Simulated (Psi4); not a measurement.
# UM06-L/aug-cc-pVDZ run of AlNH2Cl (SMILES [NH2][Al][Cl])

Aim: the vertical doublet–quartet gap of AlNH2Cl at UM06-L/aug-cc-pVDZ, from 2 runs. 

The results are computed with Psi4 1.11.

2 further runs of the same task are left out: 2 set aside as unsound or not needed.

**1. The structure to begin with**

AlNH2Cl: 5 atoms, total charge 0, spin state doublet. SMILES: `[NH2][Al][Cl]`. The shape is that of a PBE0-D4/def2-TZVP optimisation. This is one conformer, not always the lowest.

Bond lengths: N1–Al2 1.765 Å, Al2–Cl3 2.116 Å, N1–H4 1.007 Å, N1–H5 1.009 Å. Angles: N1–Al2–Cl3 116.7°, Al2–N1–H4 124.9°, Al2–N1–H5 124.1°, H4–N1–H5 111.0°.

**2. Energy and gradient at UM06-L/aug-cc-pVDZ**

Contents of alclh2n.inp:

```
memory 2.2 GB

molecule {
  0 2
  N
  Al 1 R2
  Cl 2 R3 1 A3
  H 1 R4 2 A4 3 D4
  H 1 R5 4 A5 2 D5

  R2 = 1.764931
  R3 = 2.116054
  A3 = 116.66369
  R4 = 1.006777
  A4 = 124.89908
  D4 = 179.97292
  R5 = 1.008829
  A5 = 110.96273
  D5 = 179.98219
  symmetry c1
}

set basis aug-cc-pVDZ
set reference uks
set puream true
set e_convergence 1e-09
set d_convergence 1e-08
set scf_type pk
set dft_radial_points 99
set dft_spherical_points 590
set maxiter 100

e, wfn = gradient('m06-l', return_wfn=True)
oeprop(wfn, 'QUADRUPOLE', 'WIBERG_LOWDIN_INDICES', 'DIPOLE')
print_variables()
```

The run is started by

```
$ psi4 -n 1 alclh2n.inp alclh2n.out
```

alclh2n.out:

```text
[...]
  Running in c1 symmetry.
[...]
  Nuclear repulsion =  119.524170795089432
[...]
  Multiplicity = 2
[...]
  Nalpha       = 20
  Nbeta        = 19
[...]
    Number of basis functions: 95
[...]
   @UKS iter   1:  -758.18336725644406   -6.26465e-02   1.05176e-02 DIIS/ADIIS
[...]
   @UKS iter  15:  -758.64492265535682   -1.47793e-12   4.92039e-09 DIIS
[...]
   @S^2 Observed:                7.525231286E-01
[...]
    Orbital Energies [Eh]
    ---------------------
    Alpha Occupied:
       1A   -101.169743     2A    -55.808404     3A    -14.166364
       4A     -9.392832     5A     -7.097042     6A     -7.092217
       7A     -7.091936     8A     -4.136394     9A     -2.645430
      10A     -2.643092    11A     -2.640176    12A     -0.813158
      13A     -0.772672    14A     -0.453465    15A     -0.416934
      16A     -0.353700    17A     -0.302699    18A     -0.298513
      19A     -0.243188    20A     -0.193903
    Alpha Virtual:
      21A     -0.050567    22A     -0.014209    23A     -0.003197
      24A      0.006765    25A      0.014284    26A      0.026839
[...]
  @UKS Final Energy:  -758.64492265535682
   => Energetics <=
    Nuclear Repulsion Energy =            119.5241707950894323
    One-Electron Energy =               -1286.5781756975804910
    Two-Electron Energy =                 463.0491888425207776
    DFT Exchange-Correlation Energy =     -54.6401065953866691
    Empirical Dispersion Energy =           0.0000000000000000
    VV10 Nonlocal Energy =                  0.0000000000000000
    Total Energy =                       -758.6449226553568224
[...]
  -Total Gradient:
     Atom            X                  Y                   Z
    ------   -----------------  -----------------  -----------------
       1        0.000001610710     0.000109828268     0.005088576688
       2        0.000002136999    -0.009497573484    -0.007928038276
       3       -0.000002083088     0.008703457152    -0.003892678164
       4       -0.000002781076    -0.001383830071     0.003018790859
       5        0.000001068960     0.001861285878     0.003367221509
[...]
 Multipole Moments:
 ------------------------------------------------------------------------------------
     Multipole            Electronic (a.u.)      Nuclear  (a.u.)        Total (a.u.)
 ------------------------------------------------------------------------------------
 L = 1.  Multiply by 2.5417464519 to convert [e a0] to [Debye]
 Dipole X            :          0.0001541           -0.0002703           -0.0001162
 Dipole Y            :         -1.0812672            1.7471644            0.6658972
 Dipole Z            :          4.5915252           -5.2454450           -0.6539199
 Magnitude           :                                                    0.9332901
 L = 2.  Multiply by 1.3450342976 to convert [e a0^2] to [Debye ang]
 Quadrupole XX       :        -23.3322262            0.0000006          -23.3322256
 Quadrupole XY       :          0.0014123           -0.0023158           -0.0009035
[...]
```

It took 47 s on 1 thread of Intel Xeon 6975P-C (Granite Rapids), shared host; peak memory 1.4 GiB.

**3. The quartet, same level**

Contents of calc.inp:

```
memory 2200 MB

molecule m {
  0 4
  N
  Al 1 1.764931
  Cl 2 2.116054 1 116.66369
  H 1 1.006777 2 124.89908 3 179.97292
  H 1 1.008829 4 110.96273 2 179.98219
  units angstrom
  symmetry c1
  no_reorient
  no_com
}

set globals {
  reference uks
  puream true
  e_convergence 1e-09
  d_convergence 1e-08
  scf_type pk
  dft_radial_points 99
  dft_spherical_points 590
  maxiter 100
}

energy_value = gradient("m06-l/aug-cc-pVDZ")
```

The run is started by

```
$ psi4 -n 1 calc.inp calc.out
```

calc.out:

```text
[...]
  Running in c1 symmetry.
[...]
  Nuclear repulsion =  119.524170795089432
[...]
  Multiplicity = 4
[...]
  Nalpha       = 21
  Nbeta        = 18
[...]
    Number of basis functions: 95
[...]
   @UKS iter   1:  -757.86566961795234    2.55051e-01   1.08005e-02 ADIIS/DIIS
[...]
   @UKS iter  21:  -758.45349449554055   -2.38742e-12   3.16537e-09 DIIS
[...]
   @S^2 Observed:                3.757343026E+00
[...]
    Orbital Energies [Eh]
    ---------------------
    Alpha Occupied:
       1A   -101.176221     2A    -55.774269     3A    -14.313535
       4A     -9.398713     5A     -7.102149     6A     -7.100392
       7A     -7.097674     8A     -4.109004     9A     -2.616762
      10A     -2.616335    11A     -2.613154    12A     -0.957109
      13A     -0.778383    14A     -0.573088    15A     -0.508041
      16A     -0.405541    17A     -0.366954    18A     -0.306382
      19A     -0.303379    20A     -0.186240    21A     -0.078344
    Alpha Virtual:
      22A     -0.048099    23A     -0.014205    24A     -0.001232
      25A      0.004839    26A      0.011342    27A      0.025311
[...]
  @UKS Final Energy:  -758.45349449554055
   => Energetics <=
    Nuclear Repulsion Energy =            119.5241707950894323
    One-Electron Energy =               -1285.5581408464004198
    Two-Electron Energy =                 462.1772926020096293
    DFT Exchange-Correlation Energy =     -54.5968170462392237
    Empirical Dispersion Energy =           0.0000000000000000
    VV10 Nonlocal Energy =                  0.0000000000000000
    Total Energy =                       -758.4534944955405535
[...]
 Multipole Moments:
 ------------------------------------------------------------------------------------
     Multipole            Electronic (a.u.)      Nuclear  (a.u.)        Total (a.u.)
 ------------------------------------------------------------------------------------
 L = 1.  Multiply by 2.5417464519 to convert [e a0] to [Debye]
 Dipole X            :          0.0001472           -0.0002703           -0.0001231
 Dipole Y            :         -1.5875609            1.7471644            0.1596035
 Dipole Z            :          2.9210201           -5.2454450           -2.3244249
 Magnitude           :                                                    2.3298979
[...]
  -Total Gradient:
     Atom            X                  Y                   Z
    ------   -----------------  -----------------  -----------------
       1        0.000003114569     0.010159170975     0.075230809618
       2       -0.000005763506    -0.036080837669    -0.091318037827
       3        0.000002957850     0.025188914272    -0.004195310815
       4        0.000005925466    -0.008743859042     0.008352587015
       5       -0.000006110180     0.009221374229     0.011721954909
[...]
```

Wall time 67 s (1 thread of Intel Xeon 6975P-C (Granite Rapids), shared host); peak memory 1.4 GiB.

**4. Summary of results**

At UM06-L/aug-cc-pVDZ:

| quantity | value |
| --- | --- |
| doublet: total energy | -758.64492 Eh |
| doublet: dipole moment | 2.37 D |
| doublet: HOMO energy (highest over α and β) | -5.28 eV |
| doublet: LUMO energy (lowest over α and β) | -4.59 eV |
| doublet: ⟨S²⟩ | 0.753 |
| doublet: largest force on an atom | 0.636 eV/Å |
| quartet: total energy | -758.45349 Eh |
| quartet: dipole moment | 5.92 D |
| quartet: HOMO energy (highest over α and β) | -2.13 eV |
| quartet: ⟨S²⟩ | 3.757 |
| quartet: largest force on an atom | 5.049 eV/Å |
| vertical energy of the quartet above the doublet | 5.209 eV |

**Reading.** At this shape the quartet lies 5.21 eV (120 kcal/mol) above the doublet. The largest force (doublet) is 0.64 eV/Å: the shape isn't a stationary point for this species at this level.
